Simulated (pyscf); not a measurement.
Routes from `[CH3][SH]` + `[H][H]`

The steps listed break two or three bonds and form two. Each was searched with GFN2-xTB (tblite) first. Single points on ωB97X-D3(BJ)/def2-SVP structures (PySCF, gas phase). Energies: ωB97M-D3(BJ)/def2-TZVP, kcal/mol, from the separated reactants, singlet surface; ΔG‡ with ideal gas, 1 atm, RRHO with modes under 100 cm⁻¹ raised to 100, one conformer, R ln 2 for chiral ones without a mode under 150 cm⁻¹.

```tsv
products	type	ΔE‡	ΔE	ΔG‡ 298 K	ΔG‡ 900 K	ν‡ (cm⁻¹)
H₂C=S + H₂ + H₂	multi-bond step	69.1	+41.4	74.5	92.5	1333i
H₃C–SH + H₂	four-centre exchange	78.4	0.0	83.4	99.0	2166i
CH₄ + H₂S	four-centre exchange	95.1	-19.7	101.2	116.7	1514i
```

Plain bond fissions and candidates not yet searched are not listed, and one of them may be faster. Each barrier is that of the saddle found; lower ones may exist. One closed-shell reference is unstable to symmetry breaking; treat the single-reference values with care.
